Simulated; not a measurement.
C5H8 can be A, `C=CCC=C`, or B, `C=C/C=C\C`.

Computed with an electronic-structure code on PBE0-D4/def2-TZVP structures; ΔE is electronic, products minus reactants. CBS: MP2 limit from def2 TZ/QZ plus the TZ coupled-cluster correction, frozen cores. DFT in def2-TZVPP. B3LYP here is the variant with VWN-RPA as its local correlation; programs differ in this. One conformer a species, not always the lowest.

Problem. Which is lower in electronic energy at CCSD(T)/CBS, and by how much? (An estimate is asked.)

Solution. The calculation gave: B, by 21.7 kJ/mol.

Problem. Give E(B) − E(A) in kJ/mol with BLYP-D4, B3LYP-D4, LDA (SPW92), r2SCAN-D4, PBE-D4, B2PLYP, ωB97M-V. (Estimate.)

Solution. The calculation gave: BLYP-D4 -30.7, B3LYP-D4 -28.4, LDA (SPW92) -34.7, r2SCAN-D4 -31.8, PBE-D4 -31.8, B2PLYP -26.0, ωB97M-V -20.6. None reverses the order clearly.

Problem. Does the order hold for the free energy at 298.15 K (harmonic terms from PBE0-D4)? (Estimate.)

Solution. The program gave: Yes: G(B) − G(A) = -22.9 kJ/mol, for one conformer each.

Largest T1 diagnostic: 0.011.

Leaving LDA and LC-ωPBE aside and taking each functional with its dispersion term where it has one, the values, not all of them listed here, spread over 11.5 kJ/mol, from B97M-V to ωB97M-V. From PBE to PBE0 (25 % exact exchange), in def2-TZVPP and without D4, E(B) − E(A) moves by +3.1 kJ/mol.

Wall-clock times of runs on species here (13 atoms): BLYP-D4/def2-TZVPP single point (2 runs), 1.8 s each; PBE0-D4/def2-TZVPP single point (2 runs), 2.1 to 2.4 s each; wB97M-V/def2-TZVPP single point (2 runs), 8 to 9 s each; PBE0-D4/def2-TZVP vibrational analysis (2 runs), 2.2 to 2.6 min each. They ran on 4 threads of AMD EPYC 7R43 or Arm Neoverse V2. The hosts were shared, so the times are rough. The program was a development build.
